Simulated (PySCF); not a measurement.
Gas-phase reaction: 4 (CH₃)₂SiF₂ + (CH₃)₃Si = SiHF₂ + 4 ethylsilane + 3 CF₂

Method: PySCF energies plus ideal-gas RRHO corrections (1 bar). † marks an energy on the PBE0/def2-TZVP geometry and frequencies; other levels use their own. MP2 freezes the core. Open shells (unrestricted): (CH₃)₃Si (multiplicity 2), SiHF₂ (multiplicity 2); the rest are closed-shell singlets. B3LYP is the form with VWN-RPA correlation. (CH₃)₃Si, SiHF₂: computed as isolated molecules; such fragments, hydroxides, amides, oligomers or adducts are transient or little studied in the gas. MP2 isn't extrapolated to the basis-set limit.

```csv
level,"ΔH°(298 K), kJ"
B3LYP/def2-TZVP†,2249
HF/def2-TZVP†,2201
M06-2X/def2-TZVP†,2361
MP2/def2-SVP†,[?]
PBE/def2-TZVP†,2226
PBE0/def2-SVP†,[?]
PBE0/def2-TZVP,2308
r2SCAN/def2-TZVP†,2360
LDA/def2-TZVP†,[?]
ωB97M-V/def2-TZVP†,[?]
```

**Question.** Complete the blanks.

**Answer.** 
- MP2/def2-SVP†, ΔH°(298 K), kJ: 2218
- PBE0/def2-SVP†, ΔH°(298 K), kJ: 2176
- LDA/def2-TZVP†, ΔH°(298 K), kJ: 2376
- ωB97M-V/def2-TZVP†, ΔH°(298 K), kJ: 2297
